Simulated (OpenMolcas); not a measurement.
**A workflow on triplet H3NO**

Wanted: the energy (ROHF/STO-3G), then a single-point energy (FCI/STO-3G) of triplet H3NO. 

The calculation is run with OpenMolcas 26.06.

2 further runs of the same task are left out: 1 for a known fault of the program, 1 set aside as unsound or not needed.

**1. The structure to begin with**

The species is H3NO (5 atoms), meant as a triplet with charge 0. As SMILES of the parent species, `NO`. Geometry: relaxed at GFN2-xTB. This is one conformer, not always the lowest. That shape belongs to the parent species and isn't relaxed for this state.

Bond lengths: N1–O2 1.432 Å, N1–H3 1.020 Å, N1–H4 1.020 Å, O2–H5 0.966 Å. Angles: N1–O2–H5 105.0°, O2–N1–H3 105.6°, O2–N1–H4 105.6°, H3–N1–H4 107.4°.

**2. A single-point energy at ROHF/STO-3G (run 1)**

step1.input reads:

```
>>> EXPORT MOLCAS_PRINT=2

&GATEWAY
  BasLib=$CurrDir
  Coord
  5
  angstrom
  N       -0.178910      -0.366440      -0.312920
  O        0.371730       0.674250       0.501760
  H       -0.161770      -1.206140       0.265260
  H       -1.156690      -0.114310      -0.454620
  H        1.125640       1.012630       0.000530
  Basis=STO-3G
  Group=NoSym

&SEWARD

&SCF
  UHF
  Spin=3
  PrOrbitals=1 1

&RASSCF
  FileOrb=$Project.UnaOrb
  Spin=3
  Nactel=2 0 0
  Inactive=8
  Ras2=2
  OutOrbitals=Canonical
  OrbListing=Nothing
```

The basis set STO-3G is read from a file made from the Basis Set Exchange's data (not shown).

Launch:

```bash
$ export MOLCAS_MEM=1860
$ pymolcas step1.input > step1.log
```

The log of the run:

```text
--- Start Module: gateway ---
[...]
--- Stop Module: gateway /rc=_RC_ALL_IS_WELL_ ---
[...]
      Basis functions           13
[...]
--- Start Module: scf ---
[...]
       Convergence after  20 Iterations
[...]
::    Total SCF energy                               -128.9539664593
[...]
      Total spin, S                                     1.0040293739
[...]
--- Stop Module: scf /rc=_RC_ALL_IS_WELL_ ---
--- Start Module: rasscf ---
[...]
      Number of active orbitals                  2
[...]
      Spin quantum number                      1.0
[...]
      Active orbitals                            2
[...]
      Number of CSFs                             1
[...]
      Number of root(s) required                 1
[...]
      Convergence after 11 iterations
[...]
      printout of CI-coefficients larger than  0.05 for root  1
      energy=    -128.950880
      conf/sym  11     Coeff  Weight
             1  uu   1.00000 1.00000
      Natural orbitals and occupation numbers for root  1
      sym 1:   1.000000   1.000000
      ************************************************************************************************************************
      *                                                    Final results                                                     *
[...]
::    RASSCF root number  1 Total energy:   -128.95087998
[...]
      Total electronic charge=   18.000000
      Total            charge=   -0.000000
[...]
      Dipole Moment (debye):
      Origin of the operator (angstrom)=    0.0983    0.1618    0.1046
                   X= -8.2449E-01               Y= -1.2581E+00               Z= -7.3148E-01           Total=  1.6726E+00
      Quadrupole Moment (debye*angstrom):
[...]
--- Stop Module: rasscf /rc=_RC_ALL_IS_WELL_ ---
[...]
```

It took 2.4 s on 1 thread of Arm Neoverse V2, shared host; peak memory 0.37 GiB.

**3. A single-point energy at FCI/STO-3G (run 2)**

step2.input reads:

```
&gateway
 baslib=$CurrDir
 coord
 5
 angstrom
 N       -0.178910      -0.366440      -0.312920
 O        0.371730       0.674250       0.501760
 H       -0.161770      -1.206140       0.265260
 H       -1.156690      -0.114310      -0.454620
 H        1.125640       1.012630       0.000530
 basis=STO-3G
 group=NoSym

&seward

&rasscf
 fileorb=$CurrDir/step1.RasOrb
 spin=3
 nactel=14 0 0
 inactive=2
 ras2=11
 ciroot=3 3 1
 orblisting=Nothing
 cionly
```

The basis set STO-3G is read from a file made from the Basis Set Exchange's data (not shown).

Launch:

```bash
$ export MOLCAS_MEM=1860
$ pymolcas step2.input > step2.log
```

The log of the run:

```text
--- Start Module: gateway ---
[...]
--- Stop Module: gateway /rc=_RC_ALL_IS_WELL_ ---
--- Start Module: seward ---
[...]
      Basis functions           13
--- Stop Module: seward /rc=_RC_ALL_IS_WELL_ ---
--- Start Module: rasscf ---
[...]
      Number of active orbitals                 11
[...]
      Spin quantum number                      1.0
[...]
      Active orbitals                           11
[...]
      Number of CSFs                         50820
[...]
      Number of root(s) required                 3
[...]
      printout of CI-coefficients larger than  0.05 for root  1
      energy=    -129.045560
      conf/sym  11111111111     Coeff  Weight
             1  222222uu000  -0.49735 0.24736
            11  22222u2u000   0.78349 0.61386
            12  22222uu2000   0.10867 0.01181
            13  22222u20u00   0.07183 0.00516
            35  22222u2000u  -0.08879 0.00788
           416  222u2d2u00u   0.06189 0.00383
[...]
      Natural orbitals and occupation numbers for root  1
      sym 1:   1.998084   1.989009   1.978456   1.965810   1.971530   1.022301   1.972631   1.007761   0.029106   0.026416
               0.038897
      Natural orbitals and occupation numbers for root  2
      sym 1:   1.997668   1.987891   1.980089   1.963356   1.971761   1.966489   1.029084   1.008630   0.027482   0.029868
               0.037682
      Natural orbitals and occupation numbers for root  3
      sym 1:   1.997612   1.994919   1.973990   1.989498   1.949972   1.001631   1.979023   0.065732   0.023938   0.024499
               0.999186
[...]
::    RASSCF root number  1 Total energy:   -129.04556034
::    RASSCF root number  2 Total energy:   -129.04374025
::    RASSCF root number  3 Total energy:   -128.92290526
[...]
      Total electronic charge=   18.000000
      Total            charge=   -0.000000
[...]
      Dipole Moment (debye):
      Origin of the operator (angstrom)=    0.0983    0.1618    0.1046
                   X= -2.3213E+00               Y= -1.3675E+00               Z=  1.1232E+00           Total=  2.9189E+00
      Quadrupole Moment (debye*angstrom):
[...]
--- Stop Module: rasscf /rc=_RC_ALL_IS_WELL_ ---
[...]
```

Wall time 11 s (1 thread of Arm Neoverse V2, shared host); peak memory 0.37 GiB.

The roots found:

```
excited state  energy (eV)
            1        0.050
            2        3.338
```

**4. Outcome**

| quantity | value |
| --- | --- |
| run 1, ROHF/STO-3G: total energy | -128.95088 Eh |
| run 1, ROHF/STO-3G: dipole moment | 1.67 D |
| run 2, FCI/STO-3G: total energy | -129.04556 Eh |
| run 2, FCI/STO-3G: lowest excitation energy within this active space | 0.05 eV |

In words: The run (run 1, ROHF/STO-3G) may have ended on a state above the lowest. Excitation energies in a minimal basis are rough.
